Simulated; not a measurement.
## Elastic constant C11 of bcc K at several levels of theory

No measured value is used here.

| level (code) | value (GPa) | cell (Å³/atom) |
|---|---|---|
| LDA | 4.86 | 64.25 |
| PBE | 3.97 | 73.60 |
| PBEsol | [?] | 70.93 |
| r²SCAN | 3.88 | 76.49 |

Question: Fill in the missing entries.

Answer: 
- PBEsol, value (GPa): 4.11

Each level is taken at its own relaxed cell. The k mesh is the same at all levels (18×18×18), and the cutoff is higher for r²SCAN. The program's density-functional and Hartree–Fock values are scalar-relativistic unless marked +SOC, with PAW data made under PBE.
